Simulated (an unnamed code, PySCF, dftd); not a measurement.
System: C2H3S, charge 0, doublet. C2H3S (SMILES [CH]1CS1, doublet).
B3LYP-D3(BJ)/def2-TZVP minimum from the unnamed code:
```
C
H 1 1.0842
H 1 1.0866 2 114.91
C 1 1.4523 2 119.01 3 -154.95
H 4 1.0800 1 131.27 2 133.83
S 4 1.7250 5 127.44 1 -97.29
```
Charge 0, spin multiplicity 2.

Property: enthalpy of formation at 298 K (by atomisation, with ideal-gas terms from PySCF's Hessian at B3LYP-D3(BJ)/def2-TZVP and the atoms' measured values of the G2/97 table; no spin-orbit terms), in kJ/mol. Open shells are spin-unrestricted; no spin-orbit coupling. Correlated methods leave the cores frozen. Rows without X2C or -DK are non-relativistic. CBS(X,Y): correlation extrapolated as X^-3, Hartree-Fock from the larger set (Q,5: extrapolated as (X+1)exp(-9√X)). A bracket is a step between two methods taken in the basis named. The functionals are non-relativistic, so their misses hold any scalar relativity. Double hybrids freeze cores in their MP2 part. '+ core + X2C': CCSD(T) terms for core correlation (cc-pwCVTZ, 1s frozen past Ne) and scalar relativity (cc-pVTZ-DK). Where a partner has so few electrons that a lower coupled-cluster level is exact, that level stands in.

```
level                                                                                        program  enthalpy of formation at 298 K (kJ/mol)  difference against the last row
------------------------------------------------------------------------------------  --------------  ---------------------------------------  -------------------------------
HF/cc-pV(D+d)Z                                                                               unnamed                                    949.2                            671.8
B3LYP-D4/def2-TZVPD                                                                  unnamed + dftd4                                    282.1                              4.7
CAM-B3LYP-D4/def2-TZVPD                                                              unnamed + dftd4                                    284.3                              6.9
B2PLYP/def2-TZVPD                                                                            unnamed                                    311.0                             33.6
MP2/aug-cc-pV(D+d)Z                                                                          unnamed                                    410.8                            133.4
MP2/cc-pV(T+d)Z                                                                              unnamed                                    312.1                             34.7
CCSD/cc-pV(D+d)Z                                                                             unnamed                                    505.7                            228.3
CCSD/cc-pV(5+d)Z                                                                             unnamed                                    349.2                             71.8
CCSD/CBS(cc-pV(T+d)Z,cc-pV(Q+d)Z)                                                            unnamed                                    337.8                             60.4
CCSD/CBS(cc-pV(Q+d)Z,cc-pV(5+d)Z)                                                            unnamed                                    337.6                             60.2
CCSD(T)/CBS(cc-pV(T+d)Z,cc-pV(Q+d)Z) + core + X2C                                            unnamed                                    280.8                              3.4
CCSDT(Q)/aug-cc-pV(D+d)Z                                                                     unnamed                                    451.0                            173.6
CCSD(T)/CBS(cc-pV(Q+d)Z,cc-pV(5+d)Z) + [CCSDT(Q) - CCSD(T)]/cc-pV(D+d)Z + core + X2C         unnamed                                    277.4                              0.0
```
